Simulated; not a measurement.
## Nudged elastic band run: H$_{6}$N$_{2}$Si

input.yaml

```yaml
crystal:
  periodic: [false, false, false]
  atoms:
    - { symbol: Si, position_ang: [-0.081663, -0.39708, -0.427008] }
    - { symbol: H, position_ang: [-1.305873, -1.235462, -0.511864] }
    - { symbol: H, position_ang: [0.906458, -0.642817, -1.509737] }
    - { symbol: "N", position_ang: [-0.61115, 1.228229, -0.665744] }
    - { symbol: "N", position_ang: [0.692027, -0.892173, 1.036061] }
    - { symbol: H, position_ang: [-1.4177, 1.593786, -0.181121] }
    - { symbol: H, position_ang: [0.040626, 1.967754, -0.882708] }
    - { symbol: H, position_ang: [1.624086, -0.57826, 1.265634] }
    - { symbol: H, position_ang: [0.153187, -1.043975, 1.876488] }
basis:
  gaussian: { orbitals: def2-mTZVP }
hamiltonian:
  xc: pbe0
  dispersion: d4
neb:
  order_check: false
  images: 3
  f_tol: 0.05
  max_iterations: 60
  climbing: true
  final_atoms:
    - { symbol: Si, position_ang: [1.18116289, 0.9914741, 0.19845984] }
    - { symbol: H, position_ang: [-0.28589603, -1.85077888, -1.27520303] }
    - { symbol: H, position_ang: [-0.6856535, -2.24075504, -1.76897536] }
    - { symbol: "N", position_ang: [-0.37008042, 1.59134067, -0.24962857] }
    - { symbol: "N", position_ang: [0.71110141, -0.40224284, 1.09813315] }
    - { symbol: H, position_ang: [-1.2755025, 1.1952381, -0.03207722] }
    - { symbol: H, position_ang: [-0.45507325, 2.42917859, -0.80515907] }
    - { symbol: H, position_ang: [1.40670232, -0.99575242, 1.5247911] }
    - { symbol: H, position_ang: [-0.22676292, -0.71770027, 1.30966016] }
  initial_path:
    images:
      - { positions_ang: [[-0.081663, -0.39708, -0.427008], [-1.305873, -1.235462, -0.511864], [0.906458, -0.642817, -1.509737], [-0.61115, 1.228229, -0.665744], [0.692027, -0.892173, 1.036061], [-1.4177, 1.593786, -0.181121], [0.040626, 1.967754, -0.882708], [1.624086, -0.57826, 1.265634], [0.153187, -1.043975, 1.876488]] }
      - { positions_ang: [[0.37550798, -0.14461265, -0.45930426], [-0.95710642, -1.14822868, -0.66283781], [0.46099343, -0.93424851, -1.52116423], [-0.55825189, 1.21671411, -0.58655898], [0.66618026, -0.82619704, 1.01994771], [-1.32924446, 1.41089039, 0.00227083], [-0.20927014, 2.01939559, -0.94702336], [1.53988845, -0.79019113, 1.40116573], [0.01130079, -0.80352008, 1.75350536]] }
      - { positions_ang: [[0.83267897, 0.1078547, -0.49160053], [-0.60833985, -1.06099536, -0.81381161], [0.01552885, -1.22568001, -1.53259146], [-0.50535377, 1.20519921, -0.50737395], [0.64033352, -0.76022107, 1.00383442], [-1.24078893, 1.22799478, 0.18566267], [-0.45916627, 2.07103718, -1.01133871], [1.45569089, -1.00212226, 1.53669747], [-0.13058542, -0.56306516, 1.63052271]] }
      - { positions_ang: [[1.00692093, 0.5496644, -0.14657034], [-0.44711794, -1.45588712, -1.04450732], [-0.33506233, -1.73321753, -1.65078341], [-0.4377171, 1.39826994, -0.37850126], [0.67571746, -0.58123195, 1.05098379], [-1.25814571, 1.21161644, 0.07679272], [-0.45711976, 2.25010788, -0.90824889], [1.43119661, -0.99893734, 1.53074428], [-0.17867417, -0.64038272, 1.47009144]] }
      - { positions_ang: [[1.18116289, 0.9914741, 0.19845984], [-0.28589603, -1.85077888, -1.27520303], [-0.6856535, -2.24075504, -1.76897536], [-0.37008042, 1.59134067, -0.24962857], [0.71110141, -0.40224284, 1.09813315], [-1.2755025, 1.1952381, -0.03207722], [-0.45507325, 2.42917859, -0.80515907], [1.40670232, -0.99575242, 1.5247911], [-0.22676292, -0.71770027, 1.30966016]] }
```

Command:

```bash
$ dft run input.yaml --threads 2 --pin off --max-ram 3072MiB --backend cpu --events-out ev --progress --plain --runs-dir out
```

Output, in part (warnings, iteration lines, the closing report on the highest movable image, with atoms numbered from 0):

```
NEB end point (image 0): max|allowed force component| = 2.743e-2 eV/Å (the criterion of neb.relax_end_points is 1.000e-2)
NEB end point (image 4): max|allowed force component| = 1.606e-2 eV/Å (the criterion of neb.relax_end_points is 1.000e-2)
NEB iter   1: max|band force component| = 3.590e0 eV/Å  barrier→ = 3.1322 eV  barrier← = 1.7725 eV  Δτ_max = 0.2000 Å  (122 SCF iters)
NEB iter   2: max|band force component| = 2.103e0 eV/Å  barrier→ = 2.2697 eV  barrier← = 0.9101 eV  Δτ_max = 0.1993 Å  (82 SCF iters)
NEB iter   3: max|band force component| = 1.082e0 eV/Å  barrier→ = 2.1615 eV  barrier← = 0.8019 eV  Δτ_max = 0.2000 Å  (81 SCF iters)
NEB iter   4: max|band force component| = 9.246e-1 eV/Å  barrier→ = 2.0407 eV  barrier← = 0.6810 eV  Δτ_max = 0.1942 Å  (83 SCF iters)
NEB iter   5: max|band force component| = 1.549e0 eV/Å  barrier→ = 2.1102 eV  barrier← = 0.7506 eV  Δτ_max = 0.1008 Å  (84 SCF iters)
NEB iter   6: max|band force component| = 8.012e-1 eV/Å  barrier→ = 2.1570 eV  barrier← = 0.7974 eV  Δτ_max = 0.1011 Å  (84 SCF iters)
NEB iter   7: max|band force component| = 7.016e-1 eV/Å  barrier→ = 2.1807 eV  barrier← = 0.8211 eV  CI = image 2  Δτ_max = 0.1991 Å  (83 SCF iters)
NEB iter   8: max|band force component| = 8.752e-1 eV/Å  barrier→ = 2.0991 eV  barrier← = 0.7395 eV  CI = image 2  Δτ_max = 0.2000 Å  (82 SCF iters)
NEB iter   9: max|band force component| = 1.230e0 eV/Å  barrier→ = 2.1678 eV  barrier← = 0.8082 eV  CI = image 2  Δτ_max = 0.1957 Å  (81 SCF iters)
NEB iter  10: max|band force component| = 1.721e0 eV/Å  barrier→ = 2.5005 eV  barrier← = 1.1409 eV  CI = image 2  Δτ_max = 0.1980 Å  (83 SCF iters)
NEB iter  11: max|band force component| = 2.141e0 eV/Å  barrier→ = 2.8599 eV  barrier← = 1.5002 eV  CI = image 2  Δτ_max = 0.1934 Å  (84 SCF iters)
NEB iter  12: max|band force component| = 2.334e0 eV/Å  barrier→ = 3.3497 eV  barrier← = 1.9901 eV  CI = image 2  Δτ_max = 0.1997 Å  (83 SCF iters)
NEB iter  13: max|band force component| = 1.990e0 eV/Å  barrier→ = 3.3906 eV  barrier← = 2.0310 eV  CI = image 2  Δτ_max = 0.2000 Å  (84 SCF iters)
NEB iter  14: max|band force component| = 1.558e0 eV/Å  barrier→ = 3.4183 eV  barrier← = 2.0587 eV  CI = image 2  Δτ_max = 0.1999 Å  (85 SCF iters)
NEB iter  15: max|band force component| = 1.198e0 eV/Å  barrier→ = 3.3966 eV  barrier← = 2.0370 eV  CI = image 2  Δτ_max = 0.1994 Å  (79 SCF iters)
NEB iter  16: max|band force component| = 7.487e-1 eV/Å  barrier→ = 3.4366 eV  barrier← = 2.0770 eV  CI = image 2  Δτ_max = 0.1982 Å  (86 SCF iters)
NEB iter  17: max|band force component| = 4.039e-1 eV/Å  barrier→ = 3.3916 eV  barrier← = 2.0320 eV  CI = image 2  Δτ_max = 0.1313 Å  (85 SCF iters)
NEB iter  18: max|band force component| = 3.104e-1 eV/Å  barrier→ = 3.3161 eV  barrier← = 1.9565 eV  CI = image 2  Δτ_max = 0.1461 Å  (81 SCF iters)
NEB iter  19: max|band force component| = 5.090e-1 eV/Å  barrier→ = 3.2675 eV  barrier← = 1.9079 eV  CI = image 2  Δτ_max = 0.0736 Å  (82 SCF iters)
NEB iter  20: max|band force component| = 4.510e-1 eV/Å  barrier→ = 3.2422 eV  barrier← = 1.8825 eV  CI = image 2  Δτ_max = 0.0740 Å  (83 SCF iters)
NEB iter  21: max|band force component| = 3.342e-1 eV/Å  barrier→ = 3.2220 eV  barrier← = 1.8624 eV  CI = image 2  Δτ_max = 0.0740 Å  (83 SCF iters)
NEB iter  22: max|band force component| = 3.095e-1 eV/Å  barrier→ = 3.2067 eV  barrier← = 1.8471 eV  CI = image 2  Δτ_max = 0.1471 Å  (84 SCF iters)
NEB iter  23: max|band force component| = 3.594e-1 eV/Å  barrier→ = 3.1884 eV  barrier← = 1.8288 eV  CI = image 2  Δτ_max = 0.0735 Å  (83 SCF iters)
NEB iter  24: max|band force component| = 3.359e-1 eV/Å  barrier→ = 3.1833 eV  barrier← = 1.8237 eV  CI = image 2  Δτ_max = 0.0735 Å  (84 SCF iters)
NEB iter  25: max|band force component| = 2.799e-1 eV/Å  barrier→ = 3.1670 eV  barrier← = 1.8074 eV  CI = image 2  Δτ_max = 0.0736 Å  (85 SCF iters)
NEB iter  26: max|band force component| = 1.517e-1 eV/Å  barrier→ = 3.1547 eV  barrier← = 1.7950 eV  CI = image 2  Δτ_max = 0.0746 Å  (84 SCF iters)
NEB iter  27: max|band force component| = 1.696e-1 eV/Å  barrier→ = 3.1466 eV  barrier← = 1.7870 eV  CI = image 2  Δτ_max = 0.0369 Å  (85 SCF iters)
NEB iter  28: max|band force component| = 1.533e-1 eV/Å  barrier→ = 3.1436 eV  barrier← = 1.7839 eV  CI = image 2  Δτ_max = 0.0297 Å  (78 SCF iters)
NEB iter  29: max|band force component| = 6.302e-2 eV/Å  barrier→ = 3.1422 eV  barrier← = 1.7826 eV  CI = image 2  Δτ_max = 0.0080 Å  (79 SCF iters)
NEB iter  30: max|band force component| = 3.094e-2 eV/Å  barrier→ = 3.1416 eV  barrier← = 1.7819 eV  CI = image 2  Δτ_max = 0.0000 Å  (154 SCF iters)
Total energy: -10947.83885826 eV, -402.3256573295 hartree
Atom 0 at     0.469214    -0.091982    -0.460187 Å, force    -0.005457    -0.022060     0.025791 eV/Å
Atom 1 at    -0.800087    -1.175062    -0.832105 Å, force    -0.014908     0.003768     0.016711 eV/Å
Atom 2 at     0.099821    -1.157261    -1.486592 Å, force     0.020154    -0.009765    -0.027522 eV/Å
Atom 3 at    -0.557857     1.283518    -0.609448 Å, force    -0.014835     0.023547    -0.013930 eV/Å
Atom 4 at     0.719880    -0.813642     1.088393 Å, force     0.005132     0.018100     0.002327 eV/Å
Atom 5 at    -1.415069     1.420720    -0.096787 Å, force     0.004927    -0.002031    -0.001095 eV/Å
Atom 6 at    -0.158957     2.160692    -0.902810 Å, force     0.003128    -0.000384     0.005985 eV/Å
Atom 7 at     1.637220    -0.747556     1.501275 Å, force    -0.016667    -0.004308    -0.000870 eV/Å
Atom 8 at     0.005832    -0.879425     1.798262 Å, force     0.018526    -0.006867    -0.007398 eV/Å
Dipole moment:    -0.105419     0.248722     0.345713 e Å
```

The forces met the threshold. Neighbouring images differ by up to 2.3 eV, so the band resolves the path poorly. Another band between the same ends (7 images) ends at a top of the same energy, where a vibrational analysis finds 1 clearly imaginary mode. So few images can step over the top or miss a turn of the path. The orbitals stay closed-shell, which can raise the energy where a bond breaks towards radicals; this wasn't checked here.

Final band (atoms are numbered from 1 in the order of the input):

| image | path coordinate (Å) | energy (eV) | Si1–H2 (Å) | Si1–H3 (Å) | H2–H3 (Å) |
| --- | --- | --- | --- | --- | --- |
| 0 | 0.00 | 0.00 | 1.49 | 1.49 | 2.50 |
| 1 | 0.75 | 0.81 | 1.47 | 1.45 | 1.92 |
| 2 | 1.50 | 3.14 | 1.71 | 1.52 | 1.11 |
| 3 | 2.90 | 1.47 | 2.96 | 2.85 | 0.74 |
| 4 | 4.29 | 1.36 | 3.52 | 4.22 | 0.75 |

Time of the run: 110 s on 2 threads of Arm Neoverse V2, with other jobs on the host, peak memory 0.14 GiB.
